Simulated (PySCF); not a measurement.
The aim was a calculation of ClNa, triplet, at the geometry of the source list (a higher spin typed on purpose: for a closed-shell molecule this is an excited state) with CAMB3LYP/3-21G run with PySCF.

Input for PySCF:
```python
from pyscf import gto, scf, dft

mol = gto.Mole()
mol.atom = '''
Na   -0.68920000   -0.60870000
Cl    0.68920000    0.60870000    0.64730000
'''
mol.basis = '3-21g'
mol.spin = 2
mol.verbose = 5
mol.build()

mf = dft.UKS(mol)
mf.xc = 'camb3lyp'
mf.kernel()
```

It wrote (shortened):

```
Traceback (most recent call last):
  File "input.py", line 11, in <module>
  File "site-packages/pyscf/gto/mole.py", line 2558, in build
  File "site-packages/pyscf/gto/mole.py", line 392, in format_atom
  File "site-packages/pyscf/gto/mole.py", line 4028, in from_zmatrix
ValueError: Zmatrix format error at L1 Cl    0.68920000    0.60870000    0.64730000
```

Find the mistake and give the fix.

The z coordinate of atom 1 was lost. The program stops before any SCF cycle: `ValueError: Zmatrix format error at L1 Cl    0.68920000    0.60870000    0.64730000`. Mend: give three coordinates.
```diff
 mol.atom = '''
-Na   -0.68920000   -0.60870000
+    Na   -0.68920000   -0.60870000   -0.64730000
```
The mended run converges to -619.16274 Eh.
